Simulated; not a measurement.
```xyz
13

C     0.966   -1.308   -0.607
O     0.275   -0.181   -1.082
C     0.254    0.900   -0.173
C    -0.804    0.707    0.892
O    -2.071    0.511    0.314
H     0.952   -2.054   -1.402
H     2.009   -1.060   -0.370
H     0.501   -1.742    0.287
H     0.012    1.785   -0.768
H     1.243    1.044    0.284
H    -0.538   -0.133    1.550
H    -0.860    1.603    1.516
H    -1.938   -0.074   -0.440
```

Charge 0, multiplicity 1.

Q: List the ωB97M-V/def2-TZVPP orbital energies in eV (the Gaussian-basis code of the program). (Best estimate.)

A: The calculation gave: Occupied: -526.44, -525.84, -282.77, -282.73, -282.62, -32.16, -31.17, -23.87, -22.04, -19.74, -17.08, -16.52, -16.41, -15.10, -14.50, -14.28, -13.12, -11.96, -11.68, -10.70, -9.88. Lowest empty: 2.66, 3.36, 3.65, 3.88, 4.33, 4.69, 4.95, 5.18.

Wall-clock times of runs on this molecule (13 atoms): B97M-V/def2-TZVPP single point, 2.6 s; wB97M-V/def2-TZVPP single point, 3.4 s. They ran on 4 threads of AMD EPYC 9R45. The hosts were shared, so the times are rough. The program was a development build.
